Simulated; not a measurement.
System: hcp Tl. Method: r²SCAN (PAW).

Run with plane-wave cutoff 600 eV, 24×24×12 k mesh (along the axes of the cell as run), Fermi–Dirac smearing of a width set by the program, scalar-relativistic PAW data made under PBE.

Computed at the level's own relaxed cell.

Hill averages of the elastic tensor: K = 31.4 GPa, G = 4.1 GPa. Volume 30.135 Å³/atom, mean atomic mass 204.383 u.

**Question.** Work out the density, the sound velocities of a polycrystal and the elastic Debye temperature, and Pugh's ratio at this level.

**Answer.** ρ = 1.66054 × 204.383/30.135 = 11.262 g/cm³. v_l = √[(K + 4G/3)/ρ] = 1.809 km/s and v_t = √(G/ρ) = 0.603 km/s. The mean follows from 3/v_m³ = 1/v_l³ + 2/v_t³: v_m = 0.686 km/s. Θ_D = (ħ/k_B) v_m (6π²/V)^(1/3) = 76.38 K Å s/km × 0.686 × 1.2525 Å⁻¹ = 66 K, counting all atoms of the cell. K/G = 7.66, to be set beside Pugh's rough bound of 1.75 between brittle and ductile metals.

The program is a code for electronic structure.
